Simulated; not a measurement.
# C4H10S (methyl propyl sulfide): CAM-B3LYP/6-31G(d) (spherical functions)

What is the energy change on altering one bond length of C4H10S (methyl propyl sulfide) at CAM-B3LYP/6-31G* (spherical functions)? 

The results are computed with an electronic-structure code.

53 further runs of the same task are left out: 53 set aside as unsound or not needed. Runs told in other sessions of the task aren't counted.

**1. The structure to begin with**

C4H10S: 15 atoms, total charge 0, spin state singlet. As SMILES, `CCCSC`. The shape is that of a PBE0-D4/def2-TZVP optimisation. This is one conformer, not always the lowest.

Bond lengths: C1–C2 1.517 Å, C2–C3 1.521 Å, C3–S4 1.806 Å, S4–C5 1.796 Å, C1–H6 1.094 Å, C1–H7 1.092 Å, C1–H8 1.092 Å, C2–H9 1.096 Å, C2–H10 1.095 Å, C3–H11 1.094 Å, C3–H12 1.094 Å, C5–H13 1.092 Å, C5–H14 1.090 Å, C5–H15 1.091 Å. Some angles: C1–C2–C3 113.7°, C2–C3–S4 115.7°, C3–S4–C5 100.4°, C1–C2–H9 109.8°, C1–C2–H10 110.0°, C3–C2–H9 107.7°, C3–C2–H10 109.5°, C2–C1–H6 111.0°, C2–C1–H7 111.2°, C2–C1–H8 110.9°.

**2. A single-point energy at CAM-B3LYP/6-31G(d) (spherical functions)**

molecule.yaml

```yaml
crystal:
  periodic: [false, false, false]
  atoms:
    - {symbol: C, position_ang: [-0.739520, -0.123370, 1.833150]}
    - {symbol: C, position_ang: [0.491380, 0.175920, 0.997830]}
    - {symbol: C, position_ang: [0.743120, -0.840600, -0.105440]}
    - {symbol: S, position_ang: [-0.533670, -0.946130, -1.378870]}
    - {symbol: C, position_ang: [-0.295490, 0.629320, -2.208690]}
    - {symbol: H, position_ang: [-0.648420, -1.093390, 2.330540]}
    - {symbol: H, position_ang: [-0.887110, 0.634600, 2.605290]}
    - {symbol: H, position_ang: [-1.635060, -0.154790, 1.209150]}
    - {symbol: H, position_ang: [1.379890, 0.198540, 1.639650]}
    - {symbol: H, position_ang: [0.413650, 1.177040, 0.561470]}
    - {symbol: H, position_ang: [1.701160, -0.651090, -0.598470]}
    - {symbol: H, position_ang: [0.793900, -1.849410, 0.315350]}
    - {symbol: H, position_ang: [0.728890, 0.727910, -2.574320]}
    - {symbol: H, position_ang: [-0.973210, 0.640870, -3.062900]}
    - {symbol: H, position_ang: [-0.539510, 1.474610, -1.563750]}
basis:
  gaussian: {orbitals: 6-31G_st_-spherical.json}
total_charge: 0
hamiltonian: {xc: {name: CAM-B3LYP}}
accuracy: high
output: {orbitals: {seedname: orbitals}}
```

The basis set 6-31G* is read from a file made from the Basis Set Exchange's data (not shown).

Run with:

```bash
$ dft run molecule.yaml --threads 1 --pin off --max-ram 3480MiB --events-out events.jsonl --progress --plain --runs-dir runs
```

Output:

```text
Warning: RAYON_NUM_THREADS=1 ignored (pool sized by the plan → 1); use --threads N
Functional definition: CAM-B3LYP
  name "CAM-B3LYP"
  parameter alpha = 0.19
  parameter beta = 0.46
  parameter omega = 0.33/bohr
  parameter ac = 0.81
  exchange = (1 - alpha - beta)*b88_x + beta*b88_x_sr(omega) + alpha*exact_x + beta*exact_x_lr(omega)
  correlation = (1 - ac)*vwn5_c + ac*lyp_c
2406 factors; integrals over basis functions are off by at most 3.8e-9 eV
492 factors; integrals over basis functions are off by at most 2.2e-9 eV
mean field evaluation 1: about -15139.1542 eV, gradient 4.2e1 eV
mean field evaluation 2: about -15140.1822 eV, gradient 3.7e1 eV
mean field evaluation 4: about -15143.3919 eV, gradient 9.2e-1 eV
mean field evaluation 8: about -15143.6864 eV, gradient 1.2e-1 eV
mean field evaluation 16: about -15143.6864 eV, gradient 4.4e-5 eV
mean field -15143.68643916 eV, -556.5202118799 hartree, gradient 2.2e-8 eV, S^2 0.000000; 0 other end points of the search recorded, 0 dependent functions left out
reference -15143.68645824 eV, -556.5202125808 hartree; 25, 25 occupied and 69, 69 virtual orbitals, 2406 factors
Total energy: -15143.68645824 eV, -556.5202125808 hartree
```

Run time: 9.6 s. Hardware: 1 thread of Intel Xeon 6975P-C (Granite Rapids), shared host; peak memory 0.44 GiB.

**3. The distorted shape at the same level**

molecule.yaml

```yaml
crystal:
  periodic: [false, false, false]
  atoms:
    - {symbol: C, position_ang: [-1.558983, -0.202238, 2.125639]}
    - {symbol: C, position_ang: [-0.328083, 0.097052, 1.290319]}
    - {symbol: C, position_ang: [-0.076343, -0.919468, 0.187049]}
    - {symbol: S, position_ang: [-1.353133, -1.024998, -1.086381]}
    - {symbol: C, position_ang: [-1.114953, 0.550452, -1.916201]}
    - {symbol: H, position_ang: [-1.467883, -1.172258, 2.623029]}
    - {symbol: H, position_ang: [-1.706573, 0.555732, 2.897779]}
    - {symbol: H, position_ang: [-2.454523, -0.233658, 1.501639]}
    - {symbol: H, position_ang: [0.560427, 0.119672, 1.932139]}
    - {symbol: H, position_ang: [-0.405813, 1.098172, 0.853959]}
    - {symbol: H, position_ang: [0.881697, -0.729958, -0.305981]}
    - {symbol: H, position_ang: [-0.025563, -1.928278, 0.607839]}
    - {symbol: H, position_ang: [0.728890, 0.727910, -2.574320]}
    - {symbol: H, position_ang: [-1.792673, 0.562002, -2.770411]}
    - {symbol: H, position_ang: [-1.358973, 1.395742, -1.271261]}
basis:
  gaussian:
    orbitals: 6-31G_st_-spherical.json
hamiltonian:
  xc: {name: CAM-B3LYP}
accuracy: high
output:
  orbitals: {seedname: orbitals}
```

The basis set 6-31G* is read from a file made from the Basis Set Exchange's data (not shown).

Run with:

```bash
$ dft run molecule.yaml --threads 1 --pin off --max-ram 3480MiB --events-out events.jsonl --progress --plain --runs-dir runs
```

Output:

```text
Warning: RAYON_NUM_THREADS=1 ignored (pool sized by the plan → 1); use --threads N
Functional definition: CAM-B3LYP
  name "CAM-B3LYP"
  parameter alpha = 0.19
  parameter beta = 0.46
  parameter omega = 0.33/bohr
  parameter ac = 0.81
  exchange = (1 - alpha - beta)*b88_x + beta*b88_x_sr(omega) + alpha*exact_x + beta*exact_x_lr(omega)
  correlation = (1 - ac)*vwn5_c + ac*lyp_c
2415 factors; integrals over basis functions are off by at most 3.7e-9 eV
505 factors; integrals over basis functions are off by at most 2.2e-9 eV
mean field evaluation 1: about -15135.6912 eV, gradient 4.1e1 eV
mean field evaluation 2: about -15135.8587 eV, gradient 4.0e1 eV
mean field evaluation 4: about -15139.9944 eV, gradient 2.2e0 eV
mean field evaluation 8: about -15140.2838 eV, gradient 1.7e-1 eV
mean field evaluation 16: about -15140.2839 eV, gradient 1.1e-4 eV
mean field -15140.28391699 eV, -556.3951714962 hartree, gradient 4.2e-8 eV, S^2 0.000000; 0 other end points of the search recorded, 0 dependent functions left out
reference -15140.28393705 eV, -556.3951722335 hartree; 25, 25 occupied and 69, 69 virtual orbitals, 2415 factors
Total energy: -15140.28393705 eV, -556.3951722335 hartree
```

It took 11 s on 1 thread of Intel Xeon 6975P-C (Granite Rapids), shared host; peak memory 0.44 GiB.

**4. Outcome**

Level: CAM-B3LYP/6-31G* (spherical functions).

| quantity | value |
| --- | --- |
| first shape: total energy | -556.52021 Eh |
| first shape: HOMO energy | -7.42 eV |
| first shape: LUMO energy | 2.88 eV |
| first shape: HOMO–LUMO gap | 10.30 eV |
| distorted shape: total energy | -556.39517 Eh |
| distorted shape: HOMO energy | -7.51 eV |
| distorted shape: LUMO energy | -0.29 eV |
| distorted shape: HOMO–LUMO gap | 7.22 eV |
| energy change with the C5–H13 bond stretched from 1.092 to 1.966 Å | 3.403 eV |

What this shows: With the C5–H13 bond stretched from 1.092 to 1.966 Å the energy rises by 3.40 eV (328 kJ/mol). The first shape isn't relaxed at this level, so the change isn't measured from a minimum. A restricted reference can't describe the breaking bond well at this length.
